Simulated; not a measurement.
Nudged elastic band run: AlH3O2

Input file:

```yaml
crystal:
  periodic: [false, false, false]
  atoms:
    - { symbol: O, position_ang: [-1.293141, -0.310542, -0.776624] }
    - { symbol: Al, position_ang: [0.266738, 0.304088, -0.415023] }
    - { symbol: O, position_ang: [1.12201, 0.064289, 1.052246] }
    - { symbol: H, position_ang: [-1.859595, -0.847315, -0.203086] }
    - { symbol: H, position_ang: [0.977046, 1.164804, -1.52962] }
    - { symbol: H, position_ang: [0.829042, -0.439223, 1.825908] }
basis:
  gaussian: { orbitals: def2-SVP }
hamiltonian:
  xc: pbe
  dispersion: d4
neb:
  order_check: false
  images: 6
  f_tol: 0.03
  max_iterations: 60
  climbing: false
  final_atoms:
    - { symbol: O, position_ang: [-1.01013252, -0.57506939, -0.06506473] }
    - { symbol: Al, position_ang: [-0.71687307, 1.0994, -0.65163918] }
    - { symbol: O, position_ang: [1.0981305, 0.51223266, 0.41073517] }
    - { symbol: H, position_ang: [-1.83961255, -1.07862164, -0.10980495] }
    - { symbol: H, position_ang: [1.88775572, 0.34463993, -0.1415892] }
    - { symbol: H, position_ang: [0.62283191, -0.36648056, 0.5111639] }
  initial_path:
    images:
      - { positions_ang: [[-1.293141, -0.310542, -0.776624], [0.266738, 0.304088, -0.415023], [1.12201, 0.064289, 1.052246], [-1.859595, -0.847315, -0.203086], [0.977046, 1.164804, -1.52962], [0.829042, -0.439223, 1.825908]] }
      - { positions_ang: [[-1.33249719, -0.49324421, -0.70875378], [0.24053231, 0.18628642, -0.47512582], [1.06066144, 0.19959934, 1.009279], [-1.91007444, -0.65377649, -0.34993408], [0.97356263, 1.07240865, -1.18686758], [1.00991526, -0.37517272, 1.66520325]] }
      - { positions_ang: [[-1.37185339, -0.67594642, -0.64088356], [0.21432663, 0.06848485, -0.53522864], [0.99931288, 0.33490968, 0.96631201], [-1.96055388, -0.46023797, -0.49678216], [0.97007925, 0.98001329, -0.84411515], [1.19078851, -0.31112243, 1.50449851]] }
      - { positions_ang: [[-1.41120958, -0.85864862, -0.57301334], [0.18812094, -0.04931673, -0.59533147], [0.93796432, 0.47022002, 0.92334501], [-2.01103333, -0.26669946, -0.64363023], [0.96659588, 0.88761794, -0.50136273], [1.37166177, -0.24707215, 1.34379376]] }
      - { positions_ang: [[-1.3707798, -0.89643825, -0.47136202], [0.04760507, 0.06429927, -0.62913378], [0.93455296, 0.53421197, 0.83170061], [-2.00817869, -0.29974326, -0.63030437], [1.09669727, 0.77045165, -0.30307261], [1.34220319, -0.23668037, 1.15597317]] }
      - { positions_ang: [[-1.25056404, -0.7893153, -0.33592959], [-0.20722097, 0.40933285, -0.63663558], [0.98907881, 0.52688553, 0.69137879], [-1.95198998, -0.55936939, -0.45680456], [1.36038342, 0.62851441, -0.24924481], [1.10241276, -0.2799471, 0.94103675]] }
      - { positions_ang: [[-1.13034828, -0.68219234, -0.20049716], [-0.46204702, 0.75436642, -0.64413738], [1.04360465, 0.5195591, 0.55105698], [-1.89580127, -0.81899551, -0.28330476], [1.62406957, 0.48657717, -0.19541701], [0.86262234, -0.32321383, 0.72610032]] }
      - { positions_ang: [[-1.01013252, -0.57506939, -0.06506473], [-0.71687307, 1.0994, -0.65163918], [1.0981305, 0.51223266, 0.41073517], [-1.83961255, -1.07862164, -0.10980495], [1.88775572, 0.34463993, -0.1415892], [0.62283191, -0.36648056, 0.5111639]] }
```

Command:

```bash
$ dft run input.yaml --threads 1 --pin off --max-ram 2048MiB --backend cpu --events-out ev --progress --plain --runs-dir out
```

Output, in part (warnings, iteration lines, the closing report on the highest movable image, with atoms numbered from 0):

```
NEB end point (image 0): max|allowed force component| = 2.462e-3 eV/Å (the criterion of neb.relax_end_points is 1.000e-2)
NEB end point (image 7): max|allowed force component| = 1.826e-2 eV/Å (the criterion of neb.relax_end_points is 1.000e-2)
NEB iter   1: max|band force component| = 5.698e1 eV/Å  barrier→ = 9.6306 eV  barrier← = 8.3168 eV  Δτ_max = 0.1955 Å  (197 SCF iters)
NEB iter   2: max|band force component| = 4.302e0 eV/Å  barrier→ = 3.4324 eV  barrier← = 2.1186 eV  Δτ_max = 0.2000 Å  (193 SCF iters)
NEB iter   3: max|band force component| = 2.866e0 eV/Å  barrier→ = 2.8242 eV  barrier← = 1.5104 eV  Δτ_max = 0.1941 Å  (181 SCF iters)
NEB iter   4: max|band force component| = 1.208e0 eV/Å  barrier→ = 2.4863 eV  barrier← = 1.1725 eV  Δτ_max = 0.1896 Å  (185 SCF iters)
NEB iter   5: max|band force component| = 8.655e-1 eV/Å  barrier→ = 2.3463 eV  barrier← = 1.0325 eV  Δτ_max = 0.1916 Å  (182 SCF iters)
NEB iter   6: max|band force component| = 5.934e-1 eV/Å  barrier→ = 2.1947 eV  barrier← = 0.8809 eV  Δτ_max = 0.1995 Å  (183 SCF iters)
NEB iter   7: max|band force component| = 1.645e0 eV/Å  barrier→ = 2.1900 eV  barrier← = 0.8762 eV  Δτ_max = 0.1003 Å  (181 SCF iters)
NEB iter   8: max|band force component| = 6.418e-1 eV/Å  barrier→ = 2.1684 eV  barrier← = 0.8546 eV  Δτ_max = 0.2000 Å  (163 SCF iters)
NEB iter   9: max|band force component| = 5.288e-1 eV/Å  barrier→ = 2.3599 eV  barrier← = 1.0461 eV  Δτ_max = 0.1933 Å  (186 SCF iters)
NEB iter  10: max|band force component| = 5.835e-1 eV/Å  barrier→ = 2.4041 eV  barrier← = 1.0903 eV  Δτ_max = 0.0987 Å  (176 SCF iters)
NEB iter  11: max|band force component| = 5.460e-1 eV/Å  barrier→ = 2.3336 eV  barrier← = 1.0198 eV  Δτ_max = 0.0999 Å  (169 SCF iters)
NEB iter  12: max|band force component| = 3.411e-1 eV/Å  barrier→ = 2.2884 eV  barrier← = 0.9746 eV  Δτ_max = 0.0989 Å  (162 SCF iters)
NEB iter  13: max|band force component| = 2.910e-1 eV/Å  barrier→ = 2.2246 eV  barrier← = 0.9108 eV  Δτ_max = 0.0887 Å  (162 SCF iters)
NEB iter  14: max|band force component| = 1.424e-1 eV/Å  barrier→ = 2.1982 eV  barrier← = 0.8844 eV  Δτ_max = 0.0987 Å  (162 SCF iters)
NEB iter  15: max|band force component| = 1.365e-1 eV/Å  barrier→ = 2.1655 eV  barrier← = 0.8517 eV  Δτ_max = 0.0499 Å  (162 SCF iters)
NEB iter  16: max|band force component| = 1.291e-1 eV/Å  barrier→ = 2.1439 eV  barrier← = 0.8301 eV  Δτ_max = 0.0503 Å  (162 SCF iters)
NEB iter  17: max|band force component| = 1.222e-1 eV/Å  barrier→ = 2.1179 eV  barrier← = 0.8041 eV  Δτ_max = 0.0499 Å  (162 SCF iters)
NEB iter  18: max|band force component| = 9.311e-2 eV/Å  barrier→ = 2.1149 eV  barrier← = 0.8011 eV  Δτ_max = 0.1003 Å  (162 SCF iters)
NEB iter  19: max|band force component| = 1.427e-1 eV/Å  barrier→ = 2.1246 eV  barrier← = 0.8108 eV  Δτ_max = 0.0501 Å  (164 SCF iters)
NEB iter  20: max|band force component| = 1.684e-1 eV/Å  barrier→ = 2.1338 eV  barrier← = 0.8200 eV  Δτ_max = 0.0500 Å  (155 SCF iters)
NEB iter  21: max|band force component| = 1.743e-1 eV/Å  barrier→ = 2.1374 eV  barrier← = 0.8236 eV  Δτ_max = 0.1002 Å  (155 SCF iters)
NEB iter  22: max|band force component| = 2.137e-1 eV/Å  barrier→ = 2.1393 eV  barrier← = 0.8255 eV  Δτ_max = 0.0992 Å  (159 SCF iters)
NEB iter  23: max|band force component| = 2.630e-1 eV/Å  barrier→ = 2.1359 eV  barrier← = 0.8221 eV  Δτ_max = 0.0992 Å  (157 SCF iters)
NEB iter  24: max|band force component| = 3.197e-1 eV/Å  barrier→ = 2.1131 eV  barrier← = 0.7993 eV  Δτ_max = 0.1921 Å  (146 SCF iters)
NEB iter  25: max|band force component| = 4.131e-1 eV/Å  barrier→ = 2.0234 eV  barrier← = 0.7096 eV  Δτ_max = 0.2000 Å  (175 SCF iters)
NEB iter  26: max|band force component| = 3.037e-1 eV/Å  barrier→ = 1.9218 eV  barrier← = 0.6080 eV  Δτ_max = 0.2000 Å  (170 SCF iters)
NEB iter  27: max|band force component| = 3.012e-1 eV/Å  barrier→ = 1.7446 eV  barrier← = 0.4309 eV  Δτ_max = 0.1943 Å  (159 SCF iters)
NEB iter  28: max|band force component| = 5.598e-1 eV/Å  barrier→ = 1.7310 eV  barrier← = 0.4172 eV  Δτ_max = 0.1016 Å  (181 SCF iters)
NEB iter  29: max|band force component| = 3.226e-1 eV/Å  barrier→ = 1.7103 eV  barrier← = 0.3965 eV  Δτ_max = 0.1008 Å  (161 SCF iters)
NEB iter  30: max|band force component| = 1.531e-1 eV/Å  barrier→ = 1.7434 eV  barrier← = 0.4296 eV  Δτ_max = 0.1950 Å  (164 SCF iters)
NEB iter  31: max|band force component| = 1.883e-1 eV/Å  barrier→ = 1.7680 eV  barrier← = 0.4542 eV  Δτ_max = 0.0994 Å  (171 SCF iters)
NEB iter  32: max|band force component| = 1.836e-1 eV/Å  barrier→ = 1.7895 eV  barrier← = 0.4757 eV  Δτ_max = 0.0995 Å  (162 SCF iters)
NEB iter  33: max|band force component| = 1.495e-1 eV/Å  barrier→ = 1.7028 eV  barrier← = 0.3890 eV  Δτ_max = 0.0906 Å  (163 SCF iters)
NEB iter  34: max|band force component| = 1.344e-1 eV/Å  barrier→ = 1.6872 eV  barrier← = 0.3734 eV  Δτ_max = 0.0959 Å  (168 SCF iters)
NEB iter  35: max|band force component| = 1.062e-1 eV/Å  barrier→ = 1.7202 eV  barrier← = 0.4064 eV  Δτ_max = 0.0993 Å  (167 SCF iters)
NEB iter  36: max|band force component| = 7.912e-2 eV/Å  barrier→ = 1.6910 eV  barrier← = 0.3772 eV  Δτ_max = 0.0753 Å  (164 SCF iters)
NEB iter  37: max|band force component| = 8.302e-2 eV/Å  barrier→ = 1.7213 eV  barrier← = 0.4075 eV  Δτ_max = 0.0317 Å  (165 SCF iters)
NEB iter  38: max|band force component| = 3.117e-2 eV/Å  barrier→ = 1.7076 eV  barrier← = 0.3938 eV  Δτ_max = 0.0248 Å  (163 SCF iters)
NEB iter  39: max|band force component| = 4.145e-2 eV/Å  barrier→ = 1.7060 eV  barrier← = 0.3922 eV  Δτ_max = 0.0192 Å  (152 SCF iters)
NEB iter  40: max|band force component| = 3.470e-2 eV/Å  barrier→ = 1.7116 eV  barrier← = 0.3978 eV  Δτ_max = 0.0061 Å  (158 SCF iters)
NEB iter  41: max|band force component| = 1.538e-2 eV/Å  barrier→ = 1.7064 eV  barrier← = 0.3926 eV  Δτ_max = 0.0000 Å  (303 SCF iters)
Total energy: -10727.28180651 eV, -394.2203351766 hartree
Atom 0 at    -1.350330    -0.663498    -0.409652 Å, force     0.293701    -0.144962    -0.136923 eV/Å
Atom 1 at    -0.646319     0.887369    -0.006230 Å, force    -0.661459     0.723924    -0.004477 eV/Å
Atom 2 at     1.053786     0.005516     0.787679 Å, force     0.296715    -0.447369    -0.785838 eV/Å
Atom 3 at    -1.955975    -0.708505    -1.171260 Å, force    -0.073921    -0.015757     0.128409 eV/Å
Atom 4 at     1.242515    -0.326605    -0.143253 Å, force     0.217809    -0.123921     0.784524 eV/Å
Atom 5 at     1.698422     0.741824     0.896517 Å, force    -0.072845     0.008084     0.014305 eV/Å
Dipole moment:     0.548732    -0.149628    -0.159108 e Å
```

The forces met the threshold. A structure lower than the first end lies on the path between it and the top, so the climb from that side starts below the end, which may itself be a saddle point or a shallow side well. Neighbouring images differ by up to 1.6 eV, so the band resolves the path poorly. No image climbed, so the highest image needn't sit at the top of the path. A band with more images between the same ends climbed to 2.58 eV, so this one has probably stepped over the top. The orbitals stay closed-shell, which can raise the energy where a bond breaks towards radicals; this wasn't checked here.

Final band (atoms are numbered from 1 in the order of the input):

```csv
image,path coordinate (Å),energy (eV),Al2–H5 (Å),O3–H5 (Å)
0,0.00,0.00,1.58,2.81
1,1.13,-0.02,1.58,2.80
2,2.26,0.05,1.59,2.90
3,3.38,1.69,1.62,2.08
4,4.51,1.71,2.25,1.01
5,5.65,1.60,2.71,0.98
6,6.77,1.52,2.73,0.98
7,7.90,1.31,2.76,0.98
```

Run time: 5.3 min on 1 CPU thread of a shared host.
